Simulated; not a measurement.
A made-up structure of C₃H₅N, closed shell:

```xyz
9
angstrom
N 0.3143 -0.4415 1.1453
C 0.4748 0.0536 -0.2393
C -0.2509 -1.1666 0.2301
C -0.1890 1.2613 -0.6579
H -0.2959 1.2902 -1.7121
H -1.1584 1.3182 -0.2329
H 1.4394 -0.0472 -0.7377
H -0.8741 -2.0122 -0.0158
H 0.4823 -0.2624 2.1353
```

It is relaxed with PBE-D4/def2-SVP and then PBE0-D4/def2-TZVP. Atoms count as bonded within 1.22 times the sum of their covalent radii (H–H: 0.88 Å). The end point is not checked to be a true minimum.

Q: Does its bonding change? (A judgement: the text doesn't fix the answer.)

A: The calculation gives: No: no bond forms or breaks.

Where it ends: The first stage lowers the energy by 1.55 eV in 11 steps. It ends as C₃H₅N ([CH2][CH]1[CH][NH]1):
N1  (0.574, -0.535, 1.084)
C2  (0.640, -0.040, -0.335)
C3  (-0.031, -1.307, 0.170)
C4  (-0.310, 0.926, -0.625)
H5  (-0.228, 1.577, -1.486)
H6  (-1.218, 0.967, -0.036)
H7  (1.609, -0.094, -0.811)
H8  (-1.107, -1.511, 0.200)
H9  (0.013, 0.010, 1.753)
(Å)

Labels in which every atom is bracketed show which atoms are joined, not bond orders.

For scale, one of the runs: PBE0-D4/def2-TZVP relaxation, 154 basis functions, launched by `dft run in.yaml --threads 2 --pin off --events-out ev --progress --plain --max-ram 4352MiB`. Hardware: 2 CPU threads of an Arm Neoverse V2, shared host. Wall time about 19 s.
